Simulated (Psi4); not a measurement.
**C2HCl2F (SMILES FC=C(Cl)Cl): revPBE/6-31G(d) (spherical functions)**

What is the vertical singlet–triplet gap of C2HCl2F at revPBE/6-31G* (spherical functions)? 

Program for the calculation: Psi4 1.11.

**1. The structure to begin with**

C2HCl2F: 6 atoms, total charge 0, spin state singlet. As SMILES, `FC=C(Cl)Cl`. The coordinates come from a PBE0-D4/def2-TZVP relaxation.

Bond lengths: F1–C2 1.325 Å, C2–C3 1.326 Å, C3–Cl4 1.703 Å, C3–Cl5 1.711 Å, C2–H6 1.082 Å. Angles: F1–C2–C3 121.8°, C2–C3–Cl4 122.7°, C2–C3–Cl5 120.2°, Cl4–C3–Cl5 117.2°, F1–C2–H6 114.8°, C3–C2–H6 123.4°.

**2. The energy at revPBE/6-31G(d) (spherical functions)**

job.in reads:

```
memory 2.2 GB

molecule molecule1 {
  F
  C 1 r2
  C 2 r3 1 a3
  Cl 3 r4 2 a4 1 d4
  Cl 3 r5 2 a5 1 d5
  H 2 r6 1 a6 3 d6

  r2 = 1.325206
  r3 = 1.326354
  a3 = 121.79508
  r4 = 1.703412
  a4 = 122.69012
  d4 = 0.00382
  r5 = 1.710818
  a5 = 120.15842
  d5 = -179.99565
  r6 = 1.081868
  a6 = 114.77961
  d6 = -179.99981
  symmetry c1
  no_reorient
  no_com
}

set {
  basis                6-31G*
  reference            rks
  puream               true
  e_convergence        1e-09
  d_convergence        1e-08
  scf_type             pk
  dft_radial_points    99
  dft_spherical_points 590
}

e, wfn = energy('revpbe', return_wfn=True)
oeprop(wfn, 'MULLIKEN_CHARGES', 'QUADRUPOLE', 'DIPOLE')
print_variables()
```

The run is started by

```
$ psi4 -n 1 job.in job.out
```

job.out:

```text
[...]
  Running in c1 symmetry.
[...]
  Nuclear repulsion =  265.257517914715777
[...]
  Multiplicity = 1
[...]
  Nalpha       = 28
  Nbeta        = 28
[...]
    Number of basis functions: 80
[...]
   @RKS iter   1: -1096.61338907115896    1.49508e-01   6.12936e-03 ADIIS/DIIS
[...]
   @RKS iter  12: -1096.74344503590783   -2.04636e-12   4.31106e-09 DIIS
[...]
    Orbital Energies [Eh]
    ---------------------
    Doubly Occupied:
       1A   -100.699931     2A   -100.698739     3A    -24.314547
       4A    -10.015554     5A    -10.002642     6A     -9.203130
       7A     -9.201762     8A     -7.023388     9A     -7.022009
      10A     -7.010818    11A     -7.010735    12A     -7.009612
      13A     -7.009255    14A     -1.147111    15A     -0.857748
      16A     -0.778351    17A     -0.686228    18A     -0.544037
      19A     -0.492751    20A     -0.469645    21A     -0.421300
      22A     -0.411402    23A     -0.359754    24A     -0.338953
      25A     -0.307552    26A     -0.296500    27A     -0.282661
      28A     -0.215446
[...]
  @RKS Final Energy: -1096.74344503590783
   => Energetics <=
    Nuclear Repulsion Energy =            265.2575179147157769
    One-Electron Energy =               -2040.6901268289293512
    Two-Electron Energy =                 756.6779715712291363
    DFT Exchange-Correlation Energy =     -77.9888076929231602
    Empirical Dispersion Energy =           0.0000000000000000
    VV10 Nonlocal Energy =                  0.0000000000000000
    Total Energy =                      -1096.7434450359078255
[...]
 Multipole Moments:
 ------------------------------------------------------------------------------------
     Multipole            Electronic (a.u.)      Nuclear  (a.u.)        Total (a.u.)
 ------------------------------------------------------------------------------------
 L = 1.  Multiply by 2.5417464519 to convert [e a0] to [Debye]
 Dipole X            :          0.0000016            0.0000028            0.0000043
 Dipole Y            :         -1.5791402            2.0353226            0.4561824
 Dipole Z            :         -0.4976823            0.5768738            0.0791915
 Magnitude           :                                                    0.4630050
 L = 2.  Multiply by 1.3450342976 to convert [e a0^2] to [Debye ang]
 Quadrupole XX       :        -30.7865248            0.0000013          -30.7865235
 Quadrupole XY       :          0.0093833           -0.0093929           -0.0000096
[...]
  Mulliken Charges: (a.u.)
   Center  Symbol    Alpha    Beta     Spin     Total
       1     F     4.61487  4.61487  0.00000 -0.22974
       2     C     2.89006  2.89006  0.00000  0.21988
       3     C     3.16059  3.16059  0.00000 -0.32118
       4    CL     8.45739  8.45739  0.00000  0.08521
       5    CL     8.46428  8.46428  0.00000  0.07143
       6     H     0.41280  0.41280  0.00000  0.17440
   Total alpha = 28.00000, Total beta = 28.00000, Total charge = -0.00000
  Variable Map:
  ----------------------------------------------------------------------------
[...]
```

Run time: 11 s. Hardware: 1 thread of Intel Xeon Platinum 8488C (Sapphire Rapids), shared host; peak memory 0.91 GiB.

**3. The triplet: energy and gradient at U-revPBE/6-31G(d) (spherical functions)**

run.py reads:

```python
import psi4

psi4.set_memory(2200000000)
psi4.set_num_threads(1)
psi4.core.set_output_file('run.log', False)

mol = psi4.geometry("""
0 3
F
C 1 1.325206
C 2 1.326354 1 121.79508
Cl 3 1.703412 2 122.69012 1 0.00382
Cl 3 1.710818 2 120.15842 1 -179.99565
H 2 1.081868 1 114.77961 3 -179.99981
symmetry c1
no_reorient
no_com
""")

psi4.set_options({
    'basis': '6-31G*',
    'reference': 'uks',
    'puream': True,
    'e_convergence': 1e-09,
    'd_convergence': 1e-08,
    'scf_type': 'pk',
    'dft_radial_points': 99,
    'dft_spherical_points': 590,
    'maxiter': 100,
})

e_tot, wfn = psi4.gradient('revpbe', return_wfn=True)
psi4.oeprop(wfn, 'LOWDIN_CHARGES', 'DIPOLE', 'QUADRUPOLE', title='REVPBE')
print('gradient / Eh bohr^-1')
print(e_tot.np.round(6))
print(f'energy = {wfn.energy():.10f} Eh')
for k, v in sorted(psi4.core.scalar_variables().items()):
    print(f'{k:45s} {v:18.10f}')
```

The run is started by

```
$ python run.py
```

run.log, shortened:

```text
[...]
  Running in c1 symmetry.
[...]
  Nuclear repulsion =  265.257517914715777
[...]
  Multiplicity = 3
[...]
  Nalpha       = 29
  Nbeta        = 27
[...]
    Number of basis functions: 80
[...]
   @UKS iter   1: -1096.37483624195079    3.88061e-01   7.78389e-03 ADIIS/DIIS
[...]
   @UKS iter  15: -1096.59350484814786   -1.81899e-12   1.02529e-09 DIIS
[...]
   @S^2 Observed:                2.005335783E+00
[...]
  @UKS Final Energy: -1096.59350484814786
   => Energetics <=
    Nuclear Repulsion Energy =            265.2575179147157769
    One-Electron Energy =               -2040.3814459334594176
    Two-Electron Energy =                 756.5561590536402718
    DFT Exchange-Correlation Energy =     -78.0257358830442769
    Empirical Dispersion Energy =           0.0000000000000000
    VV10 Nonlocal Energy =                  0.0000000000000000
    Total Energy =                      -1096.5935048481478589
[...]
  -Total Gradient:
     Atom            X                  Y                   Z
    ------   -----------------  -----------------  -----------------
       1        0.000007278252     0.006856789523     0.027183193195
       2       -0.000004883009    -0.175898987235     0.070689100652
       3        0.000000794391     0.174180193021    -0.099533678691
       4       -0.000004163677     0.005750732563     0.006288499806
       5        0.000004844135    -0.005326427735    -0.003011049665
       6       -0.000003880156    -0.005567799920    -0.001630099412
[...]
 Multipole Moments:
 ------------------------------------------------------------------------------------
     Multipole            Electronic (a.u.)      Nuclear  (a.u.)        Total (a.u.)
 ------------------------------------------------------------------------------------
 L = 1.  Multiply by 2.5417464519 to convert [e a0] to [Debye]
 Dipole X            :         -0.0000255            0.0000028           -0.0000227
 Dipole Y            :         -1.8323848            2.0353226            0.2029378
 Dipole Z            :         -0.3816453            0.5768738            0.1952285
 Magnitude           :                                                    0.2815989
 L = 2.  Multiply by 1.3450342976 to convert [e a0^2] to [Debye ang]
 Quadrupole XX       :        -30.7142202            0.0000013          -30.7142189
 Quadrupole XY       :          0.0093038           -0.0093929           -0.0000891
[...]
```

On the terminal:

```text
gradient / Eh bohr^-1
[[ 7.00000e-06  6.85700e-03  2.71830e-02]
 [-5.00000e-06 -1.75899e-01  7.06890e-02]
 [ 1.00000e-06  1.74180e-01 -9.95340e-02]
 [-4.00000e-06  5.75100e-03  6.28800e-03]
 [ 5.00000e-06 -5.32600e-03 -3.01100e-03]
 [-4.00000e-06 -5.56800e-03 -1.63000e-03]]
energy = -1096.5935048481 Eh
CURRENT ENERGY                                  -1096.5935048481
CURRENT REFERENCE ENERGY                        -1096.5935048481
DD SOLVATION ENERGY                                 0.0000000000
DFT FUNCTIONAL TOTAL ENERGY                     -1096.5935048481
DFT TOTAL ENERGY                                -1096.5935048481
DFT VV10 ENERGY                                     0.0000000000
DFT XC ENERGY                                     -78.0257358830
GRID ELECTRONS ALPHA                               29.0000000218
GRID ELECTRONS BETA                                27.0000000123
GRID ELECTRONS TOTAL                               56.0000000341
NUCLEAR REPULSION ENERGY                          265.2575179147
ONE-ELECTRON ENERGY                             -2040.3814459335
PCM POLARIZATION ENERGY                             0.0000000000
PE ENERGY                                           0.0000000000
SCF ITERATION ENERGY                            -1096.5935048481
SCF ITERATIONS                                     15.0000000000
SCF TOTAL ENERGY                                -1096.5935048481
TWO-ELECTRON ENERGY                               756.5561590536
XC GRID RADIAL POINTS                              99.0000000000
XC GRID SPHERICAL POINTS                          590.0000000000
XC GRID TOTAL POINTS                           324553.0000000000
```

Run time: 22 s. Hardware: 1 thread of Intel Xeon Platinum 8488C (Sapphire Rapids), shared host; peak memory 0.91 GiB.

**4. What came out**

At revPBE/6-31G* (spherical functions):

```
                                        quantity           value
                           singlet: total energy  -1096.74345 Eh
                          singlet: dipole moment          1.18 D
                            singlet: HOMO energy        -5.86 eV
                            singlet: LUMO energy        -0.90 eV
                          singlet: HOMO–LUMO gap         4.97 eV
                           triplet: total energy  -1096.59350 Eh
                          triplet: dipole moment          0.72 D
     triplet: HOMO energy (highest over α and β)        -1.72 eV
                                   triplet: ⟨S²⟩           2.005
               triplet: largest force on an atom     10.316 eV/Å
vertical energy of the triplet above the singlet        4.080 eV
```

**Reading.** At this shape the triplet lies 4.08 eV (394 kJ/mol) above the singlet.
